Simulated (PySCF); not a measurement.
# BH2 (SMILES [BH2]) at UCCSDT/cc-pVDZ

Aim: the vertical doublet–quartet gap of BH2 at UCCSDT/cc-pVDZ, from 2 runs. The job is set up through a Python script.

The results are computed with PySCF 2.14.0.

7 further runs of the same task are left out: 7 set aside as unsound or not needed.

## Step 1: The system as given

The species is BH2 (3 atoms), meant as a doublet with charge 0. SMILES: `[BH2]`. Geometry: relaxed at GFN2-xTB.

Bond lengths: B1–H2 1.159 Å, B1–H3 1.159 Å. Angles: H2–B1–H3 128.4°.

## Step 2: A single-point energy at UCCSDT/cc-pVDZ

The input, input.py:

```python
from pyscf import gto, cc

system = gto.M(
    atom='''
B      0.496696    -0.314129     0.243094
H      0.529161     1.861985     0.493181
H     -1.025857    -1.547856    -0.736294
''',
    spin=1,
    basis='cc-pvdz',
    verbose=4,
    max_memory=1860,
    unit='bohr',
)

mf = system.UHF()
mf.conv_tol = 1e-10
mf.kernel()
if not mf.converged:
    mf = mf.newton().run(mf.mo_coeff, mf.mo_occ)

mycc = cc.CCSDT(mf, frozen=1)
mycc.kernel()
e_tot = mycc.e_tot
print('Final energy', e_tot)
```

Launch:

```console
$ OMP_NUM_THREADS=1 python input.py
```

What it wrote:

```text
PySCF version 2.14.0

[INPUT] num. atoms = 3
[INPUT] num. electrons = 7
[INPUT] charge = 0
[INPUT] spin (= nelec alpha-beta = 2S) = 1
[INPUT] symmetry False subgroup None
[INPUT] Mole.unit = bohr
[INPUT] Symbol           X                Y                Z      unit          X                Y                Z       unit  Magmom
[INPUT]  1 B      0.262840203955  -0.166229908089   0.128639804911 AA    0.496696000000  -0.314129000000   0.243094000000 Bohr   0.0
[INPUT]  2 H      0.280019942108   0.985320029075   0.260980146059 AA    0.529161000000   1.861985000000   0.493181000000 Bohr   0.0
[INPUT]  3 H     -0.542860146063  -0.819090120986  -0.389630005337 AA   -1.025857000000  -1.547856000000  -0.736294000000 Bohr   0.0

nuclear repulsion = 4.81824332927891
number of shells = 11
number of NR pGTOs = 40
number of NR cGTOs = 24
basis = cc-pvdz
ecp = {}

[... 61 lines left out ...]
converged SCF energy = -25.75171897821  <S^2> = 0.75310135  2S+1 = 2.003099
[... 17 lines left out ...]
WARN: A large `blksize_v_aaa` is being used, which may cause large memory consumption
[... 3 lines left out ...]
WARN: A large `blksize_v_aab` is being used, which may cause large memory consumption
[... 6 lines left out ...]
Init t2, MP2 energy = -0.065969267790026
[... 13 lines left out ...]
UCCSDT converged
[... 3 lines left out ...]
Final energy -25.838701170560935
```

Run time: 4.2 s. Hardware: 1 thread of Arm Neoverse N1, shared host; peak memory 0.14 GiB.

## Step 3: The quartet

The input, job.py:

```python
from pyscf import gto, scf, cc

mol = gto.Mole()
mol.atom = [
    ('B', (0.262840, -0.166230, 0.128640)),
    ('H', (0.280020, 0.985320, 0.260980)),
    ('H', (-0.542860, -0.819090, -0.389630)),
]
mol.spin = 3
mol.verbose = 4
mol.basis = 'cc-pvdz'
mol.max_memory = 1860
mol.build()

mf = scf.UHF(mol)
mf.conv_tol = 1e-10
mf.kernel()
if not mf.converged:
    mf = mf.newton().run(mf.mo_coeff, mf.mo_occ)

mycc = cc.CCSDT(mf, frozen=1)
mycc.kernel()
etot = mycc.e_tot
print('E = %.10f Eh' % etot)
```

Launch:

```console
$ OMP_NUM_THREADS=1 python job.py
```

What it wrote:

```text
PySCF version 2.14.0

[INPUT] num. atoms = 3
[INPUT] num. electrons = 7
[INPUT] charge = 0
[INPUT] spin (= nelec alpha-beta = 2S) = 3
[INPUT] symmetry False subgroup None
[INPUT] Mole.unit = angstrom
[INPUT] Symbol           X                Y                Z      unit          X                Y                Z       unit  Magmom
[INPUT]  1 B      0.262840000000  -0.166230000000   0.128640000000 AA    0.496695614581  -0.314129173686   0.243094368664 Bohr   0.0
[INPUT]  2 H      0.280020000000   0.985320000000   0.260980000000 AA    0.529161109401   1.861984945056   0.493180723989 Bohr   0.0
[INPUT]  3 H     -0.542860000000  -0.819090000000  -0.389630000000 AA   -1.025856723981  -1.547855771370  -0.736293989914 Bohr   0.0

nuclear repulsion = 4.81824384906663
number of shells = 11
number of NR pGTOs = 40
number of NR cGTOs = 24
basis = cc-pvdz
ecp = {}

[... 20 lines left out ...]
WARN: HOMO -0.00534740234081665 >= LUMO -0.392580989783505
[... 42 lines left out ...]
converged SCF energy = -25.5552179369618  <S^2> = 3.75898  2S+1 = 4.0044875
[... 17 lines left out ...]
WARN: A large `blksize_v_aaa` is being used, which may cause large memory consumption
[... 3 lines left out ...]
WARN: A large `blksize_v_aab` is being used, which may cause large memory consumption
[... 6 lines left out ...]
Init t2, MP2 energy = -0.0626344405355947
[... 13 lines left out ...]
UCCSDT converged
[... 3 lines left out ...]
E = -25.6401343455 Eh
```

Wall time 4.8 s (1 thread of Arm Neoverse N1, shared host); peak memory 0.13 GiB.

## Step 4: Summary of results

Level: UCCSDT/cc-pVDZ, 1 core orbital frozen.

| quantity | value |
| --- | --- |
| doublet: total energy | -25.83870 Eh |
| doublet: dipole moment (Hartree–Fock density) | 0.41 D |
| doublet: HOMO energy (Hartree–Fock orbitals) (highest over α and β) | -9.43 eV |
| doublet: LUMO energy (Hartree–Fock orbitals) (lowest over α and β) | 1.53 eV |
| doublet: correlation energy (1 core orbital frozen) | -87.0 mEh |
| doublet: ⟨S²⟩ of the reference determinant | 0.753 |
| doublet: T1 diagnostic | 0.008 |
| quartet: total energy | -25.64013 Eh |
| quartet: dipole moment (Hartree–Fock density) | 1.31 D |
| quartet: HOMO energy (Hartree–Fock orbitals) (highest over α and β) | -8.43 eV |
| quartet: LUMO energy (Hartree–Fock orbitals) (lowest over α and β) | -3.24 eV |
| quartet: correlation energy (1 core orbital frozen) | -84.9 mEh |
| quartet: ⟨S²⟩ of the reference determinant | 3.759 |
| quartet: T1 diagnostic | 0.016 |
| vertical energy of the quartet above the doublet | 5.403 eV |

**Reading.** At this shape the quartet lies 5.40 eV (125 kcal/mol) above the doublet.
